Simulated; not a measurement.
Input (wB97X/def2-TZVPD):

Input:
```yaml
crystal:
  periodic: [false, false, false]
  atoms:
    - {symbol: Na, position_ang: [-0.00000000, -0.00000000, -1.52231061]}
    - {symbol: Cl, position_ang: [0.00000000, 0.00000000, 0.98502451]}
basis:
  gaussian:
    orbitals: def2-TZVPD
hamiltonian:
  xc: {name: wB97X}
total_charge: -1
magnetization: {spin_polarized: true, initial_magnetization: 1}
```

End of the output:

```
WARN dft: RAYON_NUM_THREADS=1 ignored (pool sized by the plan → 1); use --threads N
Functional definition: wB97X
integrals: 0.04 GiB planned
607 factors; their error is unknown
integrals: 0.07 GiB planned
197 factors; integrals over basis functions are off by at most 4.3e-5 eV
mean field: 0.40 GiB planned
mean field evaluation 1: about -16940.4158 eV, gradient 1.4e1 eV
mean field evaluation 2: about -16941.0359 eV, gradient 1.1e1 eV
mean field evaluation 4: about -16941.4762 eV, gradient 6.7e-1 eV
mean field evaluation 8: about -16941.5296 eV, gradient 9.2e-2 eV
mean field evaluation 16: about -16941.5300 eV, gradient 5.4e-4 eV
mean field -16941.52998049 eV, -622.5897434014 hartree, gradient 2.5e-5 eV, S^2 0.750323; 3 other end points of the search recorded, 0 dependent functions left out
reference -16941.53001856 eV, -622.5897448007 hartree; 15, 14 occupied and 66, 67 virtual orbitals, 607 factors
Total energy: -16941.53001856 eV, -622.5897448007 hartree
```
